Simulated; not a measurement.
Two isomers of C5H8: A = `C#CCCC`, B = `CC1=CC1C`.

Computed with an electronic-structure code on PBE0-D4/def2-TZVP structures; ΔE is electronic, products minus reactants. CCSD(T)/CBS adds triple-zeta CCSD(T) − MP2 to the extrapolated MP2 energy (def2 sets, frozen cores). DFT in def2-TZVPP. B3LYP here is the variant with VWN-RPA as its local correlation; programs differ in this. Each species was taken in one conformer, which may not be the lowest.

Task: Which isomer does CCSD(T)/CBS put lower? Give the gap. (An estimate is asked.)

Result: Computed: A, by 67.8 kJ/mol.

Task: Give E(B) − E(A) in kJ/mol with PBE-D4, B3LYP, ωB97M-V, B2PLYP, MP2/def2-TZVPP, B3LYP-D4, CCSD/def2-TZVPP. (Estimate.)

Result: The calculation gave: PBE-D4 40.2, B3LYP 63.0, ωB97M-V 58.2, B2PLYP 67.9, MP2/def2-TZVPP 65.7, B3LYP-D4 61.4, CCSD/def2-TZVPP 69.7. None reverses the order clearly.

Largest T1 diagnostic: 0.010.

In def2-TZVPP, CCSD(T) changes the Hartree–Fock value by −13.9 kJ/mol (the triples alone add −1.7 kJ/mol) and MP2 changes it by −16.1 kJ/mol.

Wall-clock times of runs on species here (13 atoms): PBE-D4/def2-TZVPP single point (2 runs), 2.6 to 2.7 s each; CCSD(T)/def2-TZVPP single point (2 runs), 2.9 to 3.1 min each. They ran on 4 threads of Arm Neoverse V1. The hosts were shared, so the times are rough. The program was a development build.
